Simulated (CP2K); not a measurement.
**C3H2O (2-cyclopropen-1-one) at revPBE-D3(BJ)/TZV2P-MOLOPT-PBE-GTH (core potential)**

What is the vertical singlet–triplet gap of C3H2O (2-cyclopropen-1-one) at revPBE-D3(BJ)/TZV2P-MOLOPT-PBE-GTH (core potential)? 

The calculation is run with CP2K 2026.2.

1 further run of the same task is left out (set aside as unsound or not needed).

## (1) The system as given

The species is C3H2O (6 atoms), meant as a singlet with charge 0. SMILES: `O=c1cc1`. The coordinates come from a PBE0-D4/def2-TZVP relaxation.

Bond lengths: O1–C2 1.196 Å, C2–C3 1.424 Å, C2–C4 1.424 Å, C3–C4 1.339 Å, C3–H5 1.083 Å, C4–H6 1.083 Å. Angles: O1–C2–C3 152.0°, O1–C2–C4 152.0°, C3–C2–C4 56.1°, C2–C3–C4 62.0°, C2–C4–C3 62.0°, C2–C3–H5 154.0°, C4–C3–H5 144.1°, C2–C4–H6 154.0°, C3–C4–H6 144.1°.

## (2) The energy at revPBE-D3(BJ)/TZV2P-MOLOPT-PBE-GTH (core potential)

Contents of job.inp:

```
&GLOBAL
 PROJECT_NAME job
 RUN_TYPE ENERGY
 PRINT_LEVEL MEDIUM
&END GLOBAL
&FORCE_EVAL
 METHOD QS
 &DFT
  BASIS_SET_FILE_NAME BASIS_MOLOPT_UZH
  POTENTIAL_FILE_NAME POTENTIAL_UZH
  &QS
   METHOD GPW
   EPS_DEFAULT 1.0E-10
  &END QS
  &MGRID
   CUTOFF 400
   REL_CUTOFF 50
   NGRIDS 4
  &END MGRID
  &POISSON
   PERIODIC NONE
   POISSON_SOLVER MULTIPOLE
  &END POISSON
  &SCF
   SCF_GUESS ATOMIC
   EPS_SCF 1.0E-06
   MAX_SCF 150
   ADDED_MOS 5
   &DIAGONALIZATION
    ALGORITHM STANDARD
   &END DIAGONALIZATION
   &MIXING
    METHOD BROYDEN_MIXING
    ALPHA 0.4
    NBUFFER 8
   &END MIXING
  &END SCF
  # exchange and correlation
  &XC
   &XC_FUNCTIONAL
    &PBE
     PARAMETRIZATION REVPBE
    &END PBE
   &END XC_FUNCTIONAL
   &VDW_POTENTIAL
    POTENTIAL_TYPE PAIR_POTENTIAL
    &PAIR_POTENTIAL
     TYPE DFTD3(BJ)
     PARAMETER_FILE_NAME dftd3.dat
     REFERENCE_FUNCTIONAL revPBE
     R_CUTOFF 15
    &END PAIR_POTENTIAL
   &END VDW_POTENTIAL
  &END XC
  # extra output
  &PRINT
   &MOMENTS
    PERIODIC F
    REFERENCE COM
    MAX_MOMENT 1
   &END MOMENTS
   &MO ON
    ENERGIES T
    OCCUPATION_NUMBERS T
    NDIGITS 6
    &EACH
     QS_SCF 0
    &END EACH
    ADD_LAST NUMERIC
   &END MO
   &HIRSHFELD OFF
   &END HIRSHFELD
  &END PRINT
 &END DFT
 # structure
 &SUBSYS
  &CELL
   ABC 9.7 10.1 9
   PERIODIC NONE
  &END CELL
  &COORD
   SCALED T
   O    0.49697938   0.34495297   0.60901833
   C    0.49814948   0.45265891   0.55368611
   C    0.55971237   0.55189851   0.46300944
   C    0.43904227   0.57967178   0.52813389
   H    0.63936392   0.59089059   0.39098167
   H    0.36063608   0.65504703   0.54140944
  &END COORD
  &KIND O
   BASIS_SET TZV2P-MOLOPT-PBE-GTH-q6
   POTENTIAL GTH-PBE-q6
  &END KIND
  &KIND C
   BASIS_SET TZV2P-MOLOPT-PBE-GTH-q4
   POTENTIAL GTH-PBE-q4
  &END KIND
  &KIND H
   BASIS_SET TZV2P-MOLOPT-PBE-GTH-q1
   POTENTIAL GTH-PBE-q1
  &END KIND
 &END SUBSYS
&END FORCE_EVAL
```

On the command line:

```console
$ OMP_NUM_THREADS=1 cp2k.psmp job.inp > job.out
```

The program printed:

```text
CP2K| version string:                                       CP2K version 2026.2
[...]
 GLOBAL| Method name                                                        CP2K
[...]
 GLOBAL| Run type                                                         ENERGY
[...]
 DFT| Spin restricted Kohn-Sham (RKS) calculation                            RKS
 DFT| Multiplicity                                                             1
[...]
 DFT| Charge                                                                   0
[...]
 FUNCTIONAL| PBE:
[...]
 QS| Method:                                                                 GPW
[...]
 QS| Density cutoff [a.u.]:                                                200.0
[...]
 QS| Relative density cutoff [a.u.]:                                        25.0
[...]
                             - Atoms:                                          6
[...]
                             - Spherical basis functions:                    144
[...]
 Number of electrons:                                                         20
[...]
     1 NoMix/Diag. 0.40E+00    1.2     0.80450668       -33.9800103984 -3.40E+01
[...]
    20 Broy./Diag. 0.40E+00    1.3     0.00000042       -34.2202199143  4.36E-07
  *** SCF run converged in    20 steps ***
[...]
  Overlap energy of the core charge distribution:               0.00000246229595
  Self energy of the core charge distribution:                -84.34942407614400
  Core Hamiltonian energy:                                     25.36993757450886
  Hartree energy:                                              34.20400926843615
  Exchange-correlation energy:                                 -9.43572188667201
  Dispersion energy:                                           -0.00902325672393
  Total energy:                                               -34.22021991429899
[...]
                     Mulliken Population Analysis
 #  Atom  Element  Kind  Atomic population                           Net charge
       1     O        1          6.576991                             -0.576991
       2     C        2          3.617285                              0.382715
       3     C        2          3.925198                              0.074802
       4     C        2          3.926322                              0.073678
       5     H        3          0.977106                              0.022894
       6     H        3          0.977097                              0.022903
 # Total charge                             20.000000                 -0.000000
[...]
  Dipole moment [Debye]
    X=  0.3788823E-01 Y=  0.3696481E+01 Z= -0.1697725E+01  Total=      4.0678831
 ENERGY| Total FORCE_EVAL ( QS ) energy [hartree]            -34.220219914298994
[...]
```

Run time: 29 s. Hardware: 1 thread of Arm Neoverse V1, shared host; peak memory 1.3 GiB.

## (3) The triplet

Contents of molecule.xyz:

```xyz
6

O     -0.019410    -1.860760     0.851810
C     -0.008060    -0.772930     0.353820
C      0.589100     0.229390    -0.462270
C     -0.581400     0.509900     0.123850
H      1.361720     0.623210    -1.110520
H     -1.341940     1.271190     0.243330
```

Contents of calc.inp:

```
&GLOBAL
    PROJECT_NAME calc
    RUN_TYPE ENERGY
    PRINT_LEVEL MEDIUM
&END GLOBAL

&FORCE_EVAL
    METHOD QS
    &DFT
        BASIS_SET_FILE_NAME BASIS_MOLOPT_UZH
        POTENTIAL_FILE_NAME POTENTIAL_UZH
        MULTIPLICITY 3
        LSD T
        &QS
            METHOD GPW
            EPS_DEFAULT 1.0E-10
        &END QS
        ! plane-wave cutoff in Ry
        &MGRID
            CUTOFF 400
            REL_CUTOFF 50
            NGRIDS 4
        &END MGRID
        ! cluster boundary conditions
        &POISSON
            PERIODIC NONE
            POISSON_SOLVER MULTIPOLE
        &END POISSON
        ! SCF settings
        &SCF
            SCF_GUESS ATOMIC
            EPS_SCF 1.0E-06
            MAX_SCF 80
            ADDED_MOS 3
            &DIAGONALIZATION
                ALGORITHM STANDARD
            &END DIAGONALIZATION
            &MIXING
                METHOD DIRECT_P_MIXING
                ALPHA 0.4
            &END MIXING
        &END SCF
        ! exchange and correlation
        &XC
            &XC_FUNCTIONAL
                &PBE
                    PARAMETRIZATION REVPBE
                &END PBE
            &END XC_FUNCTIONAL
            &VDW_POTENTIAL
                POTENTIAL_TYPE PAIR_POTENTIAL
                &PAIR_POTENTIAL
                    TYPE DFTD3(BJ)
                    PARAMETER_FILE_NAME dftd3.dat
                    REFERENCE_FUNCTIONAL revPBE
                    R_CUTOFF 15
                &END PAIR_POTENTIAL
            &END VDW_POTENTIAL
        &END XC
        &PRINT
            &MOMENTS
                PERIODIC F
                REFERENCE COM
                MAX_MOMENT 1
            &END MOMENTS
            &MO ON
                ENERGIES T
                OCCUPATION_NUMBERS T
                NDIGITS 6
                &EACH
                    QS_SCF 0
                &END EACH
                ADD_LAST NUMERIC
            &END MO
            &HIRSHFELD OFF
            &END HIRSHFELD
        &END PRINT
    &END DFT
    ! structure
    &SUBSYS
        ! box in angstrom
        &CELL
            ABC 9.7 10.1 9
            PERIODIC NONE
        &END CELL
        &TOPOLOGY
            COORD_FILE_NAME molecule.xyz
            COORD_FILE_FORMAT XYZ
            &CENTER_COORDINATES
            &END CENTER_COORDINATES
        &END TOPOLOGY
        &KIND O
            BASIS_SET TZV2P-MOLOPT-PBE-GTH-q6
            POTENTIAL GTH-PBE-q6
        &END KIND
        &KIND C
            BASIS_SET TZV2P-MOLOPT-PBE-GTH-q4
            POTENTIAL GTH-PBE-q4
        &END KIND
        &KIND H
            BASIS_SET TZV2P-MOLOPT-PBE-GTH-q1
            POTENTIAL GTH-PBE-q1
        &END KIND
    &END SUBSYS
&END FORCE_EVAL
```

On the command line:

```console
$ OMP_NUM_THREADS=1 cp2k.psmp -i calc.inp -o calc.out
```

The program printed, cut to the lines that bear on the results:

```text
CP2K| version string:                                       CP2K version 2026.2
[...]
 GLOBAL| Method name                                                        CP2K
[...]
 GLOBAL| Run type                                                         ENERGY
[...]
 DFT| Spin unrestricted (spin-polarized) Kohn-Sham calculation               UKS
 DFT| Multiplicity                                                             3
[...]
 DFT| Charge                                                                   0
[...]
 FUNCTIONAL| PBE:
[...]
 QS| Method:                                                                 GPW
[...]
 QS| Density cutoff [a.u.]:                                                200.0
[...]
 QS| Relative density cutoff [a.u.]:                                        25.0
[...]
                             - Atoms:                                          6
[...]
                             - Spherical basis functions:                    144
[...]
 Number of electrons:                                                         11
[...]
     1 P_Mix/Diag. 0.40E+00    1.7     0.47394827       -33.9935467800 -3.40E+01
[...]
    20 DIIS/Diag.  0.41E-06    1.9     0.00000060       -34.0896889618 -7.14E-12
  *** SCF run converged in    20 steps ***
[...]
  Overlap energy of the core charge distribution:               0.00000246229592
  Self energy of the core charge distribution:                -84.34942407614400
  Core Hamiltonian energy:                                     25.41061914533249
  Hartree energy:                                              34.26542349941426
  Exchange-correlation energy:                                 -9.40728673598205
  Dispersion energy:                                           -0.00902325670204
  Total energy:                                               -34.08968896178541
[...]
  Ideal and single determinant S**2 :                    2.000000       2.013988
[...]
                     Mulliken Population Analysis
 #  Atom  Element  Kind  Atomic population (alpha,beta) Net charge  Spin moment
       1     O        1         3.460290     2.944918    -0.405207     0.515372
[...]
  Dipole moment [Debye]
    X=  0.1325817E-01 Y=  0.1098005E+01 Z= -0.5034418E+00  Total=      1.2079916
 ENERGY| Total FORCE_EVAL ( QS ) energy [hartree]            -34.089688961785413
[...]
```

Wall time 40 s (1 thread of Arm Neoverse V1, shared host); peak memory 0.97 GiB.

## (4) Outcome

At revPBE-D3(BJ)/TZV2P-MOLOPT-PBE-GTH (core potential):

```
                                        quantity          value
                           singlet: total energy   -34.22022 Eh
                          singlet: dipole moment         4.07 D
                            singlet: HOMO energy       -5.48 eV
                            singlet: LUMO energy       -2.18 eV
                          singlet: HOMO–LUMO gap        3.30 eV
                      singlet: dispersion energy  -23.69 kJ/mol
                           triplet: total energy   -34.08969 Eh
                          triplet: dipole moment         1.21 D
     triplet: HOMO energy (highest over α and β)       -2.30 eV
                      triplet: dispersion energy  -23.69 kJ/mol
                                   triplet: ⟨S²⟩          2.014
vertical energy of the triplet above the singlet       3.552 eV
```

**Reading.** At this shape the triplet lies 3.55 eV (343 kJ/mol) above the singlet.
